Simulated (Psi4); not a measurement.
**Li2 (lithium dimer) at HSE06/aug-cc-pVTZ**

Aim: the vertical ionisation energy of Li2 (lithium dimer) at HSE06/aug-cc-pVTZ, from 2 runs. 

The calculation is run with Psi4 1.11.

2 further runs of the same task are left out: 2 set aside as unsound or not needed.

### 1 Starting point

The species is Li2 (2 atoms), meant as a singlet with charge 0. SMILES: `[Li][Li]`. The bond length is the measured one.

Bond lengths: Li1–Li2 2.673 Å.

### 2 A single-point energy at HSE06/aug-cc-pVTZ

run.py reads:

```python
import psi4

psi4.set_memory(1600000000)
psi4.set_num_threads(1)
psi4.core.set_output_file('run.log', False)

geom = psi4.geometry("""
0 1
Li     0.000000     0.000000     0.000000
Li     0.000000     0.000000     2.672900
symmetry c1
no_reorient
no_com
""")

options = {'basis': 'aug-cc-pVTZ', 'reference': 'rks', 'puream': True, 'e_convergence': 1e-09, 'd_convergence': 1e-08, 'scf_type': 'pk', 'dft_radial_points': 99, 'dft_spherical_points': 590}
psi4.set_options(options)

e_tot, wfn = psi4.energy('hse06', return_wfn=True)
psi4.oeprop(wfn, 'MULLIKEN_CHARGES', 'DIPOLE', 'QUADRUPOLE')
print(f'hse06 energy: {e_tot:.10f} Eh')
for k, v in sorted(psi4.core.scalar_variables().items()):
    print(f'{k:45s} {v:18.10f}')
```

On the command line:

```sh
python run.py
```

run.log:

```text
[...]
  Running in c1 symmetry.
[...]
  Nuclear repulsion =    1.781808109555165
[...]
  Multiplicity = 1
[...]
  Nalpha       = 3
  Nbeta        = 3
[...]
    Number of basis functions: 92
[...]
   @RKS iter   1:   -14.93481350531019   -1.38948e-01   1.22827e-03 DIIS/ADIIS
[...]
   @RKS iter   7:   -14.96766670696630   -2.73044e-11   5.58842e-09 DIIS
[...]
    Orbital Energies [Eh]
    ---------------------
    Doubly Occupied:
       1A     -2.004924     2A     -2.004542     3A     -0.126209
    Virtual:
       4A     -0.060180     5A     -0.041022     6A     -0.041022
       7A     -0.025533     8A      0.004504     9A      0.004504
      10A      0.006914    11A      0.008147    12A      0.014285
      13A      0.014285    14A      0.018227    15A      0.029464
      16A      0.030608    17A      0.030608    18A      0.053680
      19A      0.053680    20A      0.069492    21A      0.071390
      22A      0.073914    23A      0.073914    24A      0.083094
      25A      0.088572    26A      0.092398    27A      0.092398
[...]
  @RKS Final Energy:   -14.96766670696630
   => Energetics <=
    Nuclear Repulsion Energy =              1.7818081095551650
    One-Electron Energy =                 -23.1492926640515790
    Two-Electron Energy =                   9.2528285933678376
    DFT Exchange-Correlation Energy =      -2.8530107458377230
    Empirical Dispersion Energy =           0.0000000000000000
    VV10 Nonlocal Energy =                  0.0000000000000000
    Total Energy =                        -14.9676667069663001
[...]
 Multipole Moments:
 ------------------------------------------------------------------------------------
     Multipole            Electronic (a.u.)      Nuclear  (a.u.)        Total (a.u.)
 ------------------------------------------------------------------------------------
 L = 1.  Multiply by 2.5417464519 to convert [e a0] to [Debye]
 Dipole X            :         -0.0000000            0.0000000           -0.0000000
 Dipole Y            :         -0.0000000            0.0000000           -0.0000000
 Dipole Z            :        -15.1531469           15.1531469            0.0000000
 Magnitude           :                                                    0.0000000
 L = 2.  Multiply by 1.3450342976 to convert [e a0^2] to [Debye ang]
 Quadrupole XX       :        -11.6804132            0.0000000          -11.6804132
 Quadrupole XY       :          0.0000000            0.0000000            0.0000000
[...]
  Mulliken Charges: (a.u.)
   Center  Symbol    Alpha    Beta     Spin     Total
       1    LI     1.50000  1.50000  0.00000 -0.00000
       2    LI     1.50000  1.50000  0.00000  0.00000
   Total alpha =  3.00000, Total beta =  3.00000, Total charge =  0.00000
```

On the terminal:

```text
hse06 energy: -14.9676667070 Eh
CURRENT ENERGY                                    -14.9676667070
CURRENT REFERENCE ENERGY                          -14.9676667070
DD SOLVATION ENERGY                                 0.0000000000
DFT FUNCTIONAL TOTAL ENERGY                       -14.9676667070
DFT TOTAL ENERGY                                  -14.9676667070
DFT VV10 ENERGY                                     0.0000000000
DFT XC ENERGY                                      -2.8530107458
GRID ELECTRONS ALPHA                                3.0000000051
GRID ELECTRONS BETA                                 3.0000000051
GRID ELECTRONS TOTAL                                6.0000000102
NUCLEAR REPULSION ENERGY                            1.7818081096
ONE-ELECTRON ENERGY                               -23.1492926641
PCM POLARIZATION ENERGY                             0.0000000000
PE ENERGY                                           0.0000000000
SCF ITERATION ENERGY                              -14.9676667070
SCF ITERATIONS                                      7.0000000000
SCF TOTAL ENERGY                                  -14.9676667070
TWO-ELECTRON ENERGY                                 9.2528285934
XC GRID RADIAL POINTS                              99.0000000000
XC GRID SPHERICAL POINTS                          590.0000000000
XC GRID TOTAL POINTS                           115310.0000000000
```

It took 26 s on 1 thread of Intel Xeon at 2.50GHz (Skylake/Cascade Lake), shared host; peak memory 0.8 GiB.

### 3 The doublet cation: energy and forces at UHSE06/aug-cc-pVTZ

li2.py reads:

```python
import psi4

psi4.set_memory('1600 MB')
psi4.set_num_threads(1)
psi4.core.set_output_file('psi4.out', False)

mol = psi4.geometry("""
1 2
Li     0.000000     0.000000     0.000000
Li     0.000000     0.000000     2.672900
units angstrom
symmetry c1
""")

options = {'basis': 'aug-cc-pVTZ', 'reference': 'uks', 'puream': True, 'e_convergence': 1e-09, 'd_convergence': 1e-08, 'scf_type': 'pk', 'dft_radial_points': 99, 'dft_spherical_points': 590, 'maxiter': 100}
psi4.set_options(options)

e, wfn = psi4.gradient("hse06", molecule=mol, return_wfn=True)
psi4.oeprop(wfn, "MULLIKEN_CHARGES", "LOWDIN_CHARGES", "WIBERG_LOWDIN_INDICES", title="HSE06")
print('gradient / Eh bohr^-1')
print(e.np.round(6))
print(f'energy = {wfn.energy():.10f} Eh')
```

On the command line:

```sh
python li2.py
```

psi4.out:

```text
[...]
  Running in c1 symmetry.
[...]
  Nuclear repulsion =    1.781808109555165
[...]
  Multiplicity = 2
[...]
  Nalpha       = 3
  Nbeta        = 2
[...]
    Number of basis functions: 92
[...]
   @UKS iter   1:   -14.77532051439502    2.05448e-02   3.39986e-04 ADIIS/DIIS
[...]
   @UKS iter   6:   -14.77656670410324   -2.19771e-11   1.84959e-09 DIIS
[...]
   @S^2 Observed:                7.500020180E-01
[...]
  @UKS Final Energy:   -14.77656670410324
   => Energetics <=
    Nuclear Repulsion Energy =              1.7818081095551650
    One-Electron Energy =                 -21.8465815778077967
    Two-Electron Energy =                   8.0337582714754454
    DFT Exchange-Correlation Energy =      -2.7455515073260504
    Empirical Dispersion Energy =           0.0000000000000000
    VV10 Nonlocal Energy =                  0.0000000000000000
    Total Energy =                        -14.7765667041032369
[...]
 Multipole Moments:
 ------------------------------------------------------------------------------------
     Multipole            Electronic (a.u.)      Nuclear  (a.u.)        Total (a.u.)
 ------------------------------------------------------------------------------------
 L = 1.  Multiply by 2.5417464519 to convert [e a0] to [Debye]
 Dipole X            :          0.0000000            0.0000000            0.0000000
 Dipole Y            :         -0.0000000            0.0000000           -0.0000000
 Dipole Z            :         -0.0000000            0.0000000           -0.0000000
 Magnitude           :                                                    0.0000000
[...]
  -Total Gradient:
     Atom            X                  Y                   Z
    ------   -----------------  -----------------  -----------------
       1       -0.000000000000    -0.000000000000     0.010364402989
       2       -0.000000000000    -0.000000000000    -0.010364402762
[...]
  Mulliken Charges: (a.u.)
   Center  Symbol    Alpha    Beta     Spin     Total
       1    LI     1.50000  1.00000  0.50000  0.50000
       2    LI     1.50000  1.00000  0.50000  0.50000
   Total alpha =  3.00000, Total beta =  2.00000, Total charge =  1.00000
  Lowdin Charges: (a.u.)
   Center  Symbol    Alpha    Beta     Spin     Total
       1    LI     1.50000  1.00000  0.50000  0.50000
       2    LI     1.50000  1.00000  0.50000  0.50000
  Total alpha =  3.00000, Total beta =  2.00000, Total charge =  1.00000
[...]
```

The script printed:

```text
gradient / Eh bohr^-1
[[-0.       -0.        0.010364]
 [-0.       -0.       -0.010364]]
energy = -14.7765667041 Eh
```

Run time: 63 s. Hardware: 1 thread of Intel Xeon at 2.50GHz (Skylake/Cascade Lake), shared host; peak memory 0.8 GiB.

### 4 What came out

Level: HSE06/aug-cc-pVTZ.

```
                                          quantity         value
                         singlet Li2: total energy  -14.96767 Eh
                        singlet Li2: dipole moment        0.00 D
                          singlet Li2: HOMO energy      -3.43 eV
                          singlet Li2: LUMO energy      -1.64 eV
                        singlet Li2: HOMO–LUMO gap       1.80 eV
                      doublet cation: total energy  -14.77657 Eh
doublet cation: HOMO energy (highest over α and β)      -9.33 eV
 doublet cation: LUMO energy (lowest over α and β)      -5.86 eV
                              doublet cation: ⟨S²⟩         0.750
          doublet cation: largest force on an atom    0.533 eV/Å
vertical ionisation energy (to the doublet cation)      5.200 eV
```

In words: The vertical ionisation energy comes to 5.20 eV (502 kJ/mol). The negative HOMO energy of the first species, 3.43 eV, lies 1.77 eV below that difference.
